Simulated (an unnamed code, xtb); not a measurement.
**C3H8S: which of two isomers lies lower**

Structure X: `CCCS`, a singlet. Structure Y: `CC(C)S`, a singlet. Both are isolated molecules in the gas phase, relaxed with PBE0-D3(BJ)/def2-SVP; the shapes shown needn't be the lowest conformers.

X (Å):

```yaml
atoms:
  - { symbol: C, position_ang: [-1.8321, -0.1774, -0.7227] }
  - { symbol: C, position_ang: [-0.3480, 0.0751, -0.5042] }
  - { symbol: C, position_ang: [0.4352, 0.1186, -1.8061] }
  - { symbol: S, position_ang: [2.2027, 0.5008, -1.6135] }
  - { symbol: H, position_ang: [-2.0066, -1.1349, -1.2394] }
  - { symbol: H, position_ang: [-2.2876, 0.6165, -1.3362] }
  - { symbol: H, position_ang: [-2.3768, -0.2119, 0.2327] }
  - { symbol: H, position_ang: [-0.1926, 1.0243, 0.0346] }
  - { symbol: H, position_ang: [0.0751, -0.7126, 0.1433] }
  - { symbol: H, position_ang: [0.3221, -0.8213, -2.3701] }
  - { symbol: H, position_ang: [0.0542, 0.9215, -2.4582] }
  - { symbol: H, position_ang: [2.5247, -0.6061, -0.9092] }
```

Y (Å):

```yaml
atoms:
  - { symbol: C, position_ang: [-1.8963, 0.2834, -2.2553] }
  - { symbol: C, position_ang: [-1.3717, -0.7280, -1.2489] }
  - { symbol: C, position_ang: [-1.6377, -2.1655, -1.6655] }
  - { symbol: S, position_ang: [0.3965, -0.4473, -0.8589] }
  - { symbol: H, position_ang: [-2.9810, 0.1552, -2.4057] }
  - { symbol: H, position_ang: [-1.7092, 1.3134, -1.9209] }
  - { symbol: H, position_ang: [-1.4059, 0.1504, -3.2335] }
  - { symbol: H, position_ang: [-1.8530, -0.5437, -0.2730] }
  - { symbol: H, position_ang: [-2.7179, -2.3359, -1.8060] }
  - { symbol: H, position_ang: [-1.2671, -2.8747, -0.9122] }
  - { symbol: H, position_ang: [-1.1371, -2.3936, -2.6208] }
  - { symbol: H, position_ang: [0.8592, -0.6983, -2.1044] }
```

Q: Estimate E(Y) − E(X) at the level CCSD(T)/def2-SVP + ΔMP2/def2-TZVPP.

A: Too close to call at this level: CCSD(T)/def2-SVP + ΔMP2/def2-TZVPP gives E(Y) − E(X) = −0.074 eV.

Level by level:

```json
{"level": "GFN2-xTB", "geometry": "GFN2-xTB", "E(Y) − E(X) (eV)": "−0.088", "departure from the last row (eV)": "−0.014", "job, with rough time for the two": "optimisation"}
{"level": "HF/STO-3G", "geometry": "GFN2-xTB", "E(Y) − E(X) (eV)": "+0.016", "departure from the last row (eV)": "+0.089", "job, with rough time for the two": "single point, 0.2 s"}
{"level": "r2SCAN-D4/def2-SVP", "geometry": "GFN2-xTB", "E(Y) − E(X) (eV)": "−0.087", "departure from the last row (eV)": "−0.014", "job, with rough time for the two": "single point, 3.4 s"}
{"level": "PBE0-D3(BJ)/def2-SVP", "geometry": "PBE0-D3(BJ)/def2-SVP", "E(Y) − E(X) (eV)": "−0.074", "departure from the last row (eV)": "0.000", "job, with rough time for the two": "optimisation, 19 s"}
{"level": "HF/def2-SVP", "geometry": "PBE0-D3(BJ)/def2-SVP", "E(Y) − E(X) (eV)": "−0.028", "departure from the last row (eV)": "+0.045", "job, with rough time for the two": "part of the CCSD(T) run"}
{"level": "MP2/def2-SVP", "geometry": "PBE0-D3(BJ)/def2-SVP", "E(Y) − E(X) (eV)": "−0.104", "departure from the last row (eV)": "−0.030", "job, with rough time for the two": "part of the CCSD(T) run"}
{"level": "CCSD(T)/def2-SVP", "geometry": "PBE0-D3(BJ)/def2-SVP", "E(Y) − E(X) (eV)": "−0.090", "departure from the last row (eV)": "−0.017", "job, with rough time for the two": "single point"}
{"level": "CCSD(T)/def2-SVP + ΔMP2/def2-TZVPP", "geometry": "PBE0-D3(BJ)/def2-SVP", "E(Y) − E(X) (eV)": "−0.074", "departure from the last row (eV)": "", "job, with rough time for the two": "single point, 18 s"}
```

As drawn, both hold the same kinds of bond in the same numbers. Structure X has 1 methyl group, Y 2.

HF/STO-3G finds them nearly level. The largest departure from CCSD(T)/def2-SVP + ΔMP2/def2-TZVPP is that of HF/STO-3G, 0.089 eV. The last row adds to CCSD(T) the change of the MP2 difference between the two basis sets, here +0.017 eV.

With harmonic frequencies from PBE0-D3(BJ)/def2-SVP (ideal gas, rigid rotor, one conformer each, 298.15 K, 1 atm): on the last row, ΔE + ΔZPE = −0.085, ΔH = −0.087, ΔG = −0.074 eV.

The correlated steps freeze 8 core orbitals. Mirror images aren't counted in ΔG. Run with the unnamed code, xtb 6.7.1; the last row on 2 threads of Arm Neoverse V2 on a shared host.
